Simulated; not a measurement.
A nudged elastic band was laid between two geometries of BH$_{6}$N (8 atoms, charge 0, multiplicity 1).

The calculation used RKS r2SCANh-D4/def2-SVPD.

* movable images: 7
* climbing image: yes
* spring: 5.0 eV/Å²
* optimiser: quadratic models (default)
* start path: through a guess of the saddle point
* force threshold: 0.03 eV/Å
* iteration limit: 60
* end points: relaxed

Image 0:

```xyz
8
Properties=species:S:1:pos:R:3
B 0.045 -0.129 0.162
H 0.253 0.630 1.093
H 0.947 -0.148 -0.659
H -1.061 0.008 -0.337
N 0.035 -1.630 0.824
H -0.150 -2.340 0.119
H 0.930 -1.846 1.255
H -0.683 -1.709 1.540
```

Image 8:

```xyz
8
Properties=species:S:1:pos:R:3
B 0.166 -0.745 -0.451
H -0.636 0.850 2.700
H 1.131 -0.027 -0.519
H -0.916 -0.401 -0.851
N 0.306 -2.010 0.107
H -0.457 -2.664 0.193
H 1.183 -2.365 0.459
H -0.462 0.197 2.359
```

(1) What changes between the two ends?

(2) What energy profile does the band end with?

(3) What is the geometry of the highest image?

(4) What are the harmonic wavenumbers there?

## Answers

(1) Bonds broken: B1–H2, N5–H8. Bonds formed: H2–H8. BH6N becomes BH4N + H2.

(2) The run converged. The highest image is number 4 of 0 to 8, 1.59 eV above the first end and 1.46 eV above the last; the last end lies 0.13 eV above the first. A vibrational analysis at the climbing image gives one clearly imaginary mode, 1315i cm⁻¹: a first-order saddle point. The orbitals stay closed-shell, which can raise the energy where a bond breaks towards radicals; this wasn't checked here.

```tsv
image	path coordinate (Å)	energy (eV)	B1–H2 (Å)	N5–H8 (Å)	H2–H8 (Å)
0	0.00	0.00	1.22	1.02	2.56
1	0.58	0.04	1.22	1.02	2.42
2	1.17	0.10	1.22	1.01	2.29
3	1.75	0.60	1.24	1.03	1.63
4	2.33	1.59	1.37	1.39	1.00
5	2.96	0.72	1.88	2.03	0.77
6	3.59	0.24	2.45	2.54	0.75
7	4.22	0.14	3.00	3.00	0.76
8	4.85	0.13	3.62	3.25	0.76
```

(3) 
```xyz
8
Properties=species:S:1:pos:R:3:forces:R:3
B 0.028 -0.347 0.113 0.00 0.00 0.01
H -0.249 0.326 1.273 0.00 0.00 0.00
H 1.082 0.134 -0.222 0.00 0.00 0.00
H -0.960 -0.143 -0.547 0.00 0.00 0.00
N 0.127 -1.799 0.710 0.00 0.02 -0.01
H -0.603 -2.454 0.474 0.00 -0.01 0.01
H 1.038 -2.229 0.752 0.00 -0.01 0.00
H -0.148 -0.651 1.445 0.00 0.00 0.00
```

(4) 1315i, 350, 561, 731, 894, 1058, 1062, 1090, 1161, 1250, 1311, 1570, 2093, 2164, 2556, 2645, 3617, 3734 cm⁻¹.

The run took 110 s on 2 threads of AMD EPYC 7R32 (Zen 2), on a shared host, peak memory 0.18 GiB.
